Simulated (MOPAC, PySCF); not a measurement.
C$_{3}$H$_{6}$O, SMILES `O=C(C)C`, neutral singlet in the gas phase. 

Z-matrix (Å, degrees):
```
C
O 1 1.2087
C 1 1.5130 2 121.80
H 3 1.0874 1 110.07 2 -2.33
H 3 1.0930 4 109.89 1 121.75
H 3 1.0933 4 109.64 5 117.18
C 1 1.5130 2 121.80 3 -180.00
H 7 1.0874 1 110.07 2 -2.35
H 7 1.0929 8 109.89 1 121.77
H 7 1.0932 8 109.64 9 117.18
```
Charge 0, multiplicity 1.

All levels are single points at this geometry (B3LYP-D3(BJ)/def2-TZVP); Pople sets use spherical d functions. Orbital energies aren't observables, and empty levels follow the basis.

B3LYP/6-31G* in PySCF gives HOMO (eV) = -6.61.

**Question.** Estimate the HOMO (eV) from each of these levels: M06-2X/def2-TZVP in PySCF; B3LYP/3-21G in PySCF; B3LYP/6-311+G** in PySCF; BP86/6-31G* in PySCF; M06-2X/6-31G* in PySCF; PBE/6-31G* in PySCF; SVWN5/6-31G* in PySCF; HF/3-21G in PySCF; HF/6-31G* in PySCF; PM3 in MOPAC; PM6 in MOPAC; PM7 in MOPAC.

**Answer.** 
| level | HOMO (eV) |
|---|---|
| M06-2X/def2-TZVP in PySCF | -8.86 |
| B3LYP/3-21G in PySCF | -6.42 |
| B3LYP/6-311+G** in PySCF | -7.05 |
| BP86/6-31G* in PySCF | -5.32 |
| M06-2X/6-31G* in PySCF | -8.56 |
| PBE/6-31G* in PySCF | -5.19 |
| SVWN5/6-31G* in PySCF | -5.30 |
| HF/3-21G in PySCF | -10.94 |
| HF/6-31G* in PySCF | -11.13 |
| PM3 in MOPAC | -10.75 |
| PM6 in MOPAC | -10.26 |
| PM7 in MOPAC | -10.25 |
